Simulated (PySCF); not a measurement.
# BH5O (B(H2O)H3) at 6 levels

Wanted: a comparison of 6 runs (MP2/STO-3G, BCCD(T)/STO-3G, CCSDT(Q)/STO-3G, CISD/STO-3G, CCSD(T)/STO-3G, FCI/STO-3G) of BH5O (B(H2O)H3). 

Program for the calculation: PySCF 2.14.0.

3 further runs of the same task are left out: 3 set aside as unsound or not needed.

**1. Starting point**

The species is BH5O (7 atoms), meant as a singlet with charge 0. SMILES: `[H]B([H])([H])<-O`. The shape is that of a GFN2-xTB optimisation.

Bond lengths: B1–O2 1.700 Å, O2–H3 0.963 Å, O2–H4 0.962 Å, B1–H5 1.182 Å, B1–H6 1.191 Å, B1–H7 1.182 Å. Angles: B1–O2–H3 102.2°, B1–O2–H4 102.2°, O2–B1–H5 103.7°, O2–B1–H6 104.3°, O2–B1–H7 103.7°, H3–O2–H4 109.6°, H5–B1–H6 114.2°, H5–B1–H7 114.8°, H6–B1–H7 114.2°.

**2. The energy at MP2/STO-3G (run 1)**

The input, run.py:

```python
from pyscf import gto, mp

mol = gto.M(
    atom='''
B      0.128123    -0.211064    -1.264019
O      0.190522    -0.277109     1.947797
H     -1.579924    -0.269475     2.366863
H      0.919012     1.339646     2.352293
H      2.286795    -0.129503    -1.833582
H     -1.028502     1.656024    -1.757804
H     -0.916007    -2.108500    -1.811529
''',
    spin=0,
    verbose=3,
    max_memory=1860,
    basis='sto-3g',
    unit='bohr',
)

mf = mol.RHF()
mf.conv_tol = 1e-10
mf.kernel()
if not mf.converged:
    mf = mf.newton().run(mf.mo_coeff, mf.mo_occ)

pt = mp.MP2(mf, frozen=2).run()
e_final = pt.e_tot
print('E = %.10f Eh' % e_final)
```

Launch:

```sh
OMP_NUM_THREADS=1 python run.py
```

Standard output:

```text
converged SCF energy = -101.093903010061
E(RMP2) = -101.180089146878  E_corr = -0.0861861368168256
E(SCS-RMP2) = -101.19094772629  E_corr = -0.097044716229458
E = -101.1800891469 Eh
```

Wall time 0.97 s (1 thread of Arm Neoverse V1, shared host); peak memory 0.12 GiB.

**3. A single-point energy at BCCD(T)/STO-3G (run 2)**

The input, calc.py:

```python
from pyscf import gto, scf, cc
from pyscf.cc.bccd import bccd_kernel_

system = gto.Mole()
system.atom = '''
B      0.067800    -0.111690    -0.668890
O      0.100820    -0.146640     1.030730
H     -0.836060    -0.142600     1.252490
H      0.486320     0.708910     1.244780
H      1.210120    -0.068530    -0.970290
H     -0.544260     0.876330    -0.930190
H     -0.484730    -1.115770    -0.958620
'''
system.basis = 'sto-3g'
system.spin = 0
system.max_memory = 1860
system.verbose = 4
system.charge = 0
system.build()

calc0 = scf.RHF(system)
calc0.conv_tol = 1e-10
calc0.kernel()
if not calc0.converged:
    calc0 = calc0.newton().run(calc0.mo_coeff, calc0.mo_occ)

mycc = cc.CCSD(calc0, frozen=2).run()
mycc = bccd_kernel_(mycc, diis=True)
e_t = mycc.ccsd_t()
e_tot = mycc.e_tot + e_t
print(f'total energy: {e_tot:.8f} hartree')
```

Launch:

```sh
OMP_NUM_THREADS=1 python calc.py
```

Standard output:

```text
PySCF version 2.14.0

[... 57 lines left out ...]
converged SCF energy = -101.093903001034
[... 12 lines left out ...]
Init t2, MP2 energy = -101.180089157832  E_corr(MP2) -0.0861861567984749
[... 9 lines left out ...]
CCSD converged
[... 24 lines left out ...]
CCSD converged
[... 23 lines left out ...]
CCSD converged
[... 3 lines left out ...]
******** <class 'pyscf.cc.ccsd.CCSD'> ********
CC2 = 0
CCSD nocc = 7, nmo = 13
frozen orbitals 2
max_cycle = 50
direct = 0
conv_tol = 1e-07
conv_tol_normt = 1e-05
diis_space = 6
diis_start_cycle = 0
diis_start_energy_diff = 1e+09
Init E_corr(CCSD) = -0.116250308246782
cycle = 1  E_corr(CCSD) = -0.116265108055359  dE = -1.47998086e-05  norm(t1,t2) = 0.000181649
cycle = 2  E_corr(CCSD) = -0.116260273500771  dE = 4.83455459e-06  norm(t1,t2) = 1.9682e-05
cycle = 3  E_corr(CCSD) = -0.116259402117457  dE = 8.71383315e-07  norm(t1,t2) = 5.26229e-06
cycle = 4  E_corr(CCSD) = -0.116259120611295  dE = 2.81506161e-07  norm(t1,t2) = 1.22147e-06
cycle = 5  E_corr(CCSD) = -0.116259055717812  dE = 6.48934834e-08  norm(t1,t2) = 4.48327e-07
CCSD converged
E(CCSD) = -101.2087094269273  E_corr = -0.1162590557178118
BCC iter:    2  E:    -101.208709426927  dE:    1.781e-06  |t1|:    5.972e-06
CCSD(T) correction = -0.00119510013995087
total energy: -101.20990453 hartree
```

Wall time 1.2 s (1 thread of Arm Neoverse V1, shared host); peak memory 0.1 GiB.

Runs 3 to 5 aren't shown in full; the table further down has their settings and results.

**4. A single-point energy at FCI/STO-3G (run 6)**

The input, run.py:

```python
from pyscf import gto, scf, mcscf
from pyscf import fci

molecule = gto.M(
    atom='''
B      0.128123    -0.211064    -1.264019
O      0.190522    -0.277109     1.947797
H     -1.579924    -0.269475     2.366863
H      0.919012     1.339646     2.352293
H      2.286795    -0.129503    -1.833582
H     -1.028502     1.656024    -1.757804
H     -0.916007    -2.108500    -1.811529
''',
    basis='sto-3g',
    max_memory=1860,
    spin=0,
    unit='bohr',
    charge=0,
    verbose=3,
)

mf = scf.RHF(molecule)
mf.conv_tol = 1e-10
mf.kernel()
if not mf.converged:
    mf = mf.newton().run(mf.mo_coeff, mf.mo_occ)

cas = mcscf.CASCI(mf, mf.mo_coeff.shape[-1] - 2, (molecule.nelec[0] - 2, molecule.nelec[1] - 2))  # full CI above the frozen core
cas.fcisolver = fci.direct_spin0.FCI(molecule)  # even spin states alone
cas.kernel()
print('<S^2> = %.4f' % cas.fcisolver.spin_square(cas.ci, cas.ncas, cas.nelecas)[0])
etot = cas.e_tot
print('Final energy', etot)
```

Launch:

```sh
OMP_NUM_THREADS=1 python run.py
```

Standard output:

```text
converged SCF energy = -101.093903010061
CASCI E = -101.210134362373  E(CI) = -45.2520779615361  S^2 = 0.0000000
<S^2> = 0.0000
Final energy -101.21013436237311
```

Wall time 42 s (1 thread of Arm Neoverse V1, shared host); peak memory 0.75 GiB.

**5. Overview of the runs**

| run | level | energy (Eh) | dipole moment (D) of the reference | HOMO energy (eV) | LUMO energy (eV) | wall time |
| --- | --- | --- | --- | --- | --- | --- |
| 1 | MP2/STO-3G | -101.180089 | 4.58 | -10.32 | 11.92 | 0.97 s |
| 2 | BCCD(T)/STO-3G | -101.209905 | – | – | – | 1.2 s |
| 3 | CCSDT(Q)/STO-3G | -101.210147 | 4.58 | -10.32 | 11.92 | 1.9 s |
| 4 | CISD/STO-3G | -101.203947 | 4.58 | -10.32 | 11.92 | 0.97 s |
| 5 | CCSD(T)/STO-3G | -101.209936 | 4.58 | -10.32 | 11.92 | 0.89 s |
| 6 | FCI/STO-3G | -101.210134 | 4.58 | -10.32 | 11.92 | 42 s |

**6. Results**

```
                                          quantity          value
                               run 6: total energy  -101.21013 Eh
       run 6: dipole moment (Hartree–Fock density)         4.58 D
        run 6: HOMO energy (Hartree–Fock orbitals)      -10.32 eV
        run 6: LUMO energy (Hartree–Fock orbitals)       11.92 eV
      run 6: HOMO–LUMO gap (Hartree–Fock orbitals)       22.24 eV
run 6: correlation energy (2 core orbitals frozen)     -116.2 mEh
```

In words: Against full CI in this basis: MP2 +30.0 mEh; BCCD(T) +0.2 mEh; CCSDT(Q) -0.0 mEh; CISD +6.2 mEh; CCSD(T) +0.2 mEh. In runs 1, 2, 3, 4, 5, 6 the basis is minimal, so the values are rough. All runs together took 48 s, the longest 42 s.
